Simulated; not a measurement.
Input (CCSD(T)/STO-3G):

Input:
```yaml
crystal:
  periodic: [false, false, false]
  atoms:
    - {symbol: C, position_ang: [-0.01039700, 0.04948473, 0.04581695]}
    - {symbol: C, position_ang: [0.04562202, 0.74152005, 1.29268063]}
    - {symbol: C, position_ang: [-0.01671205, -0.74121037, 1.32473380]}
    - {symbol: C, position_ang: [0.71188699, 0.03234486, -1.25579947]}
    - {symbol: C, position_ang: [-0.80282912, 0.06363022, -1.21668527]}
    - {symbol: H, position_ang: [0.72740551, 1.45715498, 1.72579549]}
    - {symbol: H, position_ang: [-0.95012484, -1.21444087, 1.61781362]}
    - {symbol: H, position_ang: [0.87066798, -1.30201312, 1.60781105]}
    - {symbol: H, position_ang: [1.18804037, -0.89298083, -1.55656501]}
    - {symbol: H, position_ang: [1.23209161, 0.93132286, -1.56122286]}
    - {symbol: H, position_ang: [-1.33361655, -0.83962603, -1.48896764]}
    - {symbol: H, position_ang: [-1.29988894, 0.98596608, -1.48914431]}
basis:
  gaussian:
    orbitals: STO-3G
magnetization: {spin_polarized: true, initial_magnetization: 1}
correlation: {method: ccsd_t, electrons: outside_noble_gas}
```

End of the output:

```
5 core orbitals not correlated
reference -5196.07575940 eV, -190.9522621314 hartree; 14, 13 occupied and 13, 14 virtual orbitals, 444 factors
second order -6.59936105 eV of doubles, -0.00000000 eV of singles
coupled cluster: 0.09 GiB planned
cycle   1  -7.90340611 eV  change    -1.3e0 eV  update   8.2e-2
cycle   2  -8.49526639 eV  change   -5.9e-1 eV  update   3.3e-2
cycle   3  -8.55655845 eV  change   -6.1e-2 eV  update   9.2e-3
cycle   4  -8.56222731 eV  change   -5.7e-3 eV  update   3.8e-3
cycle   5  -8.56321138 eV  change   -9.8e-4 eV  update   1.6e-3
cycle   6  -8.56310735 eV  change    1.0e-4 eV  update   5.4e-4
cycle   7  -8.56310751 eV  change   -1.7e-7 eV  update   1.6e-4
cycle   8  -8.56315538 eV  change   -4.8e-5 eV  update   7.2e-5
cycle   9  -8.56313587 eV  change    2.0e-5 eV  update   3.2e-5
perturbative correction -0.08911536 eV, -0.0032749291 hartree
Total energy: -5204.72801064 eV, -191.2702264996 hartree
```
